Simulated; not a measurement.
## Relative stability

The two ends of one reaction step of C$_{2}$H$_{6}$FO (charge -1), singlet (PBE0-D4/def2-TZVPD).

A:

F1  (-1.212, -2.263, -0.538)
C2  (-0.328, -1.050, -0.013)
C3  (-0.538, 0.226, -0.596)
H4  (0.646, 1.346, 0.263)
O5  (1.313, 1.962, 0.745)
H6  (-0.588, -1.120, 1.046)
H7  (0.656, -1.486, -0.206)
H8  (-0.237, 0.334, -1.640)
H9  (-1.496, 0.704, -0.375)
H10  (1.783, 1.347, 1.313)
(Å)

B:

```
atom    x (Å)    y (Å)    z (Å)
  F1  -1.1229  -2.0507  -0.3455
  C2  -0.3002  -0.9701   0.0763
  C3  -0.5727   0.2738  -0.7040
  H4   0.1249   1.0249  -0.2801
  O5   1.4899   1.2546   1.0447
  H6  -0.4897  -0.8177   1.1394
  H7   0.7358  -1.2898  -0.0414
  H8  -0.3739   0.1239  -1.7704
  H9  -1.6106   0.6001  -0.5792
 H10   2.1193   1.8510   1.4601
```

Basis: def2-TZVPPD; cores frozen in the correlated methods. B3LYP uses VWN-RPA correlation.

Question: Which structure is lower at CCSD(T), and by how much? (An estimate is asked for; the value comes from the calculation.)

Answer: By the calculation: B, by 0.219 eV (electronic energy, against the other). By their contacts, A is a complex of C₂H₄F ([CH2][CH2][F]) + H₂O, total charge -1 and B is a complex of C₂H₅F ([CH3][CH2][F]) + OH, total charge -1.

Question: Do the other methods give the same order? (A judgement: the text doesn't fix the answer.)

Answer: The calculation gives: Not all: SPW92, PBE-D4, BLYP-D4 give the other order.

```
      method  E(B) − E(A) (eV)
       SPW92             0.119
      PBE-D4             0.061
     BLYP-D4             0.001
   r2SCAN-D4            -0.030
      B97M-V            -0.134
     PBE0-D4            -0.059
    B3LYP-D4            -0.092
  r2SCAN0-D4            -0.112
    BHLYP-D4            -0.245
CAM-B3LYP-D4            -0.181
     wB97X-V            -0.227
     wB97M-V            -0.156
      B2PLYP            -0.164
    PBE-QIDH            -0.180
  RPA on PBE            -0.224
          HF            -0.481
         MP2            -0.218
        CCSD            -0.286
     CCSD(T)            -0.219
```

The T1 diagnostic stays at or below 0.016.

Labels in which every atom is bracketed show which atoms are joined, not bond orders.

For scale, one of the runs: CCSD(T)/def2-TZVPPD, 256 basis functions, launched by `dft run in.yaml --threads 4 --pin off --events-out ev --progress --plain --max-ram 9574MiB`. The run took 4.1 min on 4 CPU threads of an Arm Neoverse N1 (shared host), with 6.2 GiB of host memory at its peak.
